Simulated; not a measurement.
**Molecular dynamics of CH3F + H4N, charge +1**

input.yaml

```yaml
crystal:
  periodic: [false, false, false]
  atoms:
    - { symbol: "N", position_ang: [-0.047204, 0.037295, -1.957536] }
    - { symbol: H, position_ang: [-0.775658, -0.598519, -2.284362] }
    - { symbol: H, position_ang: [-0.020259, 0.01805, -0.918758] }
    - { symbol: H, position_ang: [-0.261065, 0.982932, -2.275937] }
    - { symbol: H, position_ang: [0.851627, -0.253672, -2.342356] }
    - { symbol: C, position_ang: [0.075433, -0.038399, 2.031852] }
    - { symbol: F, position_ang: [-0.326235, -0.017507, 0.687191] }
    - { symbol: H, position_ang: [0.674725, 0.851295, 2.220484] }
    - { symbol: H, position_ang: [0.655101, -0.945359, 2.198171] }
    - { symbol: H, position_ang: [-0.826464, -0.036117, 2.64115] }
total_charge: 1
magnetization:
  spin_polarized: true
basis:
  gaussian: { orbitals: def2-SVP }
hamiltonian:
  xc: { name: BHLYP }
md:
  timestep: 0.5
  n_steps: 100
  ensemble: nve
  temperature: 500.0
  initial_velocities: maxwell_boltzmann
  seed: 534039
```

Launched with:

```bash
$ dft run input.yaml --threads 2 --pin off --max-ram 3072MiB --backend cpu --events-out ev --progress --plain --runs-dir out
```

It starts from a relaxed structure.

Output, in part (one step line in 2, the closing report, with atoms numbered from 0; the dipole of an ion depends on the origin):

```
md step     0: t =     0.00 fs  T =   500.0 K  F+E_penalty+E_count = -5344.65545391 eV  E_kin = 0.517040 eV  conserved = -5344.13841391 eV  (25 SCF iters)
md step     2: t =     1.00 fs  T =   410.0 K  F+E_penalty+E_count = -5344.56063935 eV  E_kin = 0.423956 eV  conserved = -5344.13668318 eV  (30 SCF iters)
md step     4: t =     2.00 fs  T =   252.2 K  F+E_penalty+E_count = -5344.39363201 eV  E_kin = 0.260819 eV  conserved = -5344.13281262 eV  (31 SCF iters)
md step     6: t =     3.00 fs  T =   219.6 K  F+E_penalty+E_count = -5344.36088685 eV  E_kin = 0.227075 eV  conserved = -5344.13381224 eV  (25 SCF iters)
md step     8: t =     4.00 fs  T =   271.7 K  F+E_penalty+E_count = -5344.41768848 eV  E_kin = 0.281004 eV  conserved = -5344.13668444 eV  (32 SCF iters)
md step    10: t =     5.00 fs  T =   256.3 K  F+E_penalty+E_count = -5344.40152912 eV  E_kin = 0.265041 eV  conserved = -5344.13648855 eV  (32 SCF iters)
md step    12: t =     6.00 fs  T =   166.3 K  F+E_penalty+E_count = -5344.30650934 eV  E_kin = 0.171945 eV  conserved = -5344.13456483 eV  (31 SCF iters)
md step    14: t =     7.00 fs  T =   105.1 K  F+E_penalty+E_count = -5344.24162670 eV  E_kin = 0.108670 eV  conserved = -5344.13295697 eV  (25 SCF iters)
md step    16: t =     8.00 fs  T =   161.6 K  F+E_penalty+E_count = -5344.30044723 eV  E_kin = 0.167124 eV  conserved = -5344.13332307 eV  (26 SCF iters)
md step    18: t =     9.00 fs  T =   312.8 K  F+E_penalty+E_count = -5344.45920078 eV  E_kin = 0.323510 eV  conserved = -5344.13569115 eV  (30 SCF iters)
md step    20: t =    10.00 fs  T =   427.6 K  F+E_penalty+E_count = -5344.58003620 eV  E_kin = 0.442191 eV  conserved = -5344.13784560 eV  (30 SCF iters)
md step    22: t =    11.00 fs  T =   395.8 K  F+E_penalty+E_count = -5344.54632521 eV  E_kin = 0.409300 eV  conserved = -5344.13702474 eV  (31 SCF iters)
md step    24: t =    12.00 fs  T =   277.7 K  F+E_penalty+E_count = -5344.42069290 eV  E_kin = 0.287194 eV  conserved = -5344.13349859 eV  (31 SCF iters)
md step    26: t =    13.00 fs  T =   253.1 K  F+E_penalty+E_count = -5344.39534261 eV  E_kin = 0.261756 eV  conserved = -5344.13358646 eV  (25 SCF iters)
md step    28: t =    14.00 fs  T =   321.1 K  F+E_penalty+E_count = -5344.46872979 eV  E_kin = 0.332049 eV  conserved = -5344.13668044 eV  (32 SCF iters)
md step    30: t =    15.00 fs  T =   323.8 K  F+E_penalty+E_count = -5344.47180357 eV  E_kin = 0.334800 eV  conserved = -5344.13700390 eV  (32 SCF iters)
md step    32: t =    16.00 fs  T =   225.6 K  F+E_penalty+E_count = -5344.36846669 eV  E_kin = 0.233321 eV  conserved = -5344.13514572 eV  (32 SCF iters)
md step    34: t =    17.00 fs  T =   123.0 K  F+E_penalty+E_count = -5344.26051205 eV  E_kin = 0.127186 eV  conserved = -5344.13332579 eV  (26 SCF iters)
md step    36: t =    18.00 fs  T =   117.8 K  F+E_penalty+E_count = -5344.25494966 eV  E_kin = 0.121805 eV  conserved = -5344.13314440 eV  (26 SCF iters)
md step    38: t =    19.00 fs  T =   219.6 K  F+E_penalty+E_count = -5344.36189158 eV  E_kin = 0.227064 eV  conserved = -5344.13482762 eV  (26 SCF iters)
md step    40: t =    20.00 fs  T =   333.7 K  F+E_penalty+E_count = -5344.48198455 eV  E_kin = 0.345083 eV  conserved = -5344.13690180 eV  (31 SCF iters)
md step    42: t =    21.00 fs  T =   347.9 K  F+E_penalty+E_count = -5344.49703176 eV  E_kin = 0.359779 eV  conserved = -5344.13725303 eV  (31 SCF iters)
md step    44: t =    22.00 fs  T =   259.0 K  F+E_penalty+E_count = -5344.40228270 eV  E_kin = 0.267804 eV  conserved = -5344.13447831 eV  (32 SCF iters)
md step    46: t =    23.00 fs  T =   214.5 K  F+E_penalty+E_count = -5344.35498733 eV  E_kin = 0.221861 eV  conserved = -5344.13312621 eV  (25 SCF iters)
md step    48: t =    24.00 fs  T =   278.8 K  F+E_penalty+E_count = -5344.42426707 eV  E_kin = 0.288308 eV  conserved = -5344.13595919 eV  (31 SCF iters)
md step    50: t =    25.00 fs  T =   315.2 K  F+E_penalty+E_count = -5344.46310019 eV  E_kin = 0.325961 eV  conserved = -5344.13713953 eV  (32 SCF iters)
md step    52: t =    26.00 fs  T =   247.4 K  F+E_penalty+E_count = -5344.39146138 eV  E_kin = 0.255797 eV  conserved = -5344.13566440 eV  (32 SCF iters)
md step    54: t =    27.00 fs  T =   146.3 K  F+E_penalty+E_count = -5344.28502972 eV  E_kin = 0.151236 eV  conserved = -5344.13379421 eV  (27 SCF iters)
md step    56: t =    28.00 fs  T =   116.2 K  F+E_penalty+E_count = -5344.25335699 eV  E_kin = 0.120155 eV  conserved = -5344.13320162 eV  (27 SCF iters)
md step    58: t =    29.00 fs  T =   190.6 K  F+E_penalty+E_count = -5344.33155823 eV  E_kin = 0.197142 eV  conserved = -5344.13441658 eV  (26 SCF iters)
md step    60: t =    30.00 fs  T =   301.1 K  F+E_penalty+E_count = -5344.44782654 eV  E_kin = 0.311375 eV  conserved = -5344.13645156 eV  (31 SCF iters)
md step    62: t =    31.00 fs  T =   336.5 K  F+E_penalty+E_count = -5344.48525578 eV  E_kin = 0.347918 eV  conserved = -5344.13733763 eV  (31 SCF iters)
md step    64: t =    32.00 fs  T =   263.6 K  F+E_penalty+E_count = -5344.40760298 eV  E_kin = 0.272561 eV  conserved = -5344.13504241 eV  (31 SCF iters)
md step    66: t =    33.00 fs  T =   209.2 K  F+E_penalty+E_count = -5344.34940181 eV  E_kin = 0.216364 eV  conserved = -5344.13303818 eV  (32 SCF iters)
md step    68: t =    34.00 fs  T =   268.7 K  F+E_penalty+E_count = -5344.41334251 eV  E_kin = 0.277847 eV  conserved = -5344.13549580 eV  (31 SCF iters)
md step    70: t =    35.00 fs  T =   325.0 K  F+E_penalty+E_count = -5344.47332378 eV  E_kin = 0.336079 eV  conserved = -5344.13724512 eV  (31 SCF iters)
md step    72: t =    36.00 fs  T =   274.4 K  F+E_penalty+E_count = -5344.41984898 eV  E_kin = 0.283717 eV  conserved = -5344.13613246 eV  (27 SCF iters)
md step    74: t =    37.00 fs  T =   164.4 K  F+E_penalty+E_count = -5344.30422250 eV  E_kin = 0.169999 eV  conserved = -5344.13422350 eV  (31 SCF iters)
md step    76: t =    38.00 fs  T =   100.1 K  F+E_penalty+E_count = -5344.23676339 eV  E_kin = 0.103511 eV  conserved = -5344.13325252 eV  (25 SCF iters)
md step    78: t =    39.00 fs  T =   137.4 K  F+E_penalty+E_count = -5344.27599371 eV  E_kin = 0.142115 eV  conserved = -5344.13387821 eV  (26 SCF iters)
md step    80: t =    40.00 fs  T =   240.8 K  F+E_penalty+E_count = -5344.38463407 eV  E_kin = 0.248999 eV  conserved = -5344.13563459 eV  (31 SCF iters)
md step    82: t =    41.00 fs  T =   311.3 K  F+E_penalty+E_count = -5344.45904022 eV  E_kin = 0.321911 eV  conserved = -5344.13712938 eV  (31 SCF iters)
md step    84: t =    42.00 fs  T =   278.7 K  F+E_penalty+E_count = -5344.42407116 eV  E_kin = 0.288157 eV  conserved = -5344.13591379 eV  (31 SCF iters)
md step    86: t =    43.00 fs  T =   219.6 K  F+E_penalty+E_count = -5344.36022391 eV  E_kin = 0.227069 eV  conserved = -5344.13315493 eV  (26 SCF iters)
md step    88: t =    44.00 fs  T =   266.2 K  F+E_penalty+E_count = -5344.40980787 eV  E_kin = 0.275234 eV  conserved = -5344.13457368 eV  (26 SCF iters)
md step    90: t =    45.00 fs  T =   351.3 K  F+E_penalty+E_count = -5344.50050852 eV  E_kin = 0.363237 eV  conserved = -5344.13727108 eV  (32 SCF iters)
md step    92: t =    46.00 fs  T =   331.3 K  F+E_penalty+E_count = -5344.47952642 eV  E_kin = 0.342622 eV  conserved = -5344.13690470 eV  (31 SCF iters)
md step    94: t =    47.00 fs  T =   211.9 K  F+E_penalty+E_count = -5344.35398752 eV  E_kin = 0.219161 eV  conserved = -5344.13482676 eV  (32 SCF iters)
md step    96: t =    48.00 fs  T =   105.5 K  F+E_penalty+E_count = -5344.24229903 eV  E_kin = 0.109115 eV  conserved = -5344.13318356 eV  (26 SCF iters)
md step    98: t =    49.00 fs  T =   104.7 K  F+E_penalty+E_count = -5344.24165056 eV  E_kin = 0.108272 eV  conserved = -5344.13337830 eV  (24 SCF iters)
md step   100: t =    50.00 fs  T =   197.7 K  F+E_penalty+E_count = -5344.33977523 eV  E_kin = 0.204454 eV  conserved = -5344.13532144 eV  (27 SCF iters)
Total energy: -5344.33992965 eV, -196.4008698909 hartree
Atom 0 at    -0.075911     0.035563    -1.966607 Å, force     0.314785     0.268536     1.886412 eV/Å
Atom 1 at    -0.322428    -0.842309    -2.385722 Å, force    -0.360442    -0.386631    -0.685685 eV/Å
Atom 2 at    -0.419277     0.055809    -0.987942 Å, force    -0.063089    -0.212696     0.039287 eV/Å
Atom 3 at    -0.418793     0.871723    -2.402457 Å, force    -0.322988     0.314565    -0.884308 eV/Å
Atom 4 at     0.927095     0.094951    -1.846323 Å, force     0.466222     0.013262    -0.331983 eV/Å
Atom 5 at     0.099134    -0.057226     2.044165 Å, force    -2.649814     0.889715    -0.425012 eV/Å
Atom 6 at    -0.314382    -0.005388     0.682280 Å, force     0.545431     0.419821    -0.256074 eV/Å
Atom 7 at     0.898089     0.646605     2.239086 Å, force     0.291091     0.102619    -0.225204 eV/Å
Atom 8 at     0.388847    -1.088156     2.138525 Å, force     0.045337    -0.364552     0.921330 eV/Å
Atom 9 at    -0.862433     0.299972     2.555124 Å, force     1.733465    -1.044640    -0.038764 eV/Å
Dipole moment:     0.181992     0.036265    -1.279666 e Å
```

All steps were run. The conserved energy stayed within 0.59 meV per atom of its start (net change 0.31 meV per atom), so the integration is sound. A run of 0.05 ps of so small a system gives no equilibrium averages.

The same pairs are bonded in the first frame and the last. Pairs count as bonded within 1.25 times the sum of covalent radii (0.12 Å more for H–H).

Last frame:

```xyz
10
Properties=species:S:1:pos:R:3
N -0.076 0.036 -1.967
H -0.322 -0.842 -2.386
H -0.419 0.056 -0.988
H -0.419 0.872 -2.402
H 0.927 0.095 -1.846
C 0.099 -0.057 2.044
F -0.314 -0.005 0.682
H 0.898 0.647 2.239
H 0.389 -1.088 2.139
H -0.862 0.300 2.555
```

Time of the run: 4.8 min on 2 threads of Arm Neoverse N1 (shared host), peak memory 0.17 GiB.
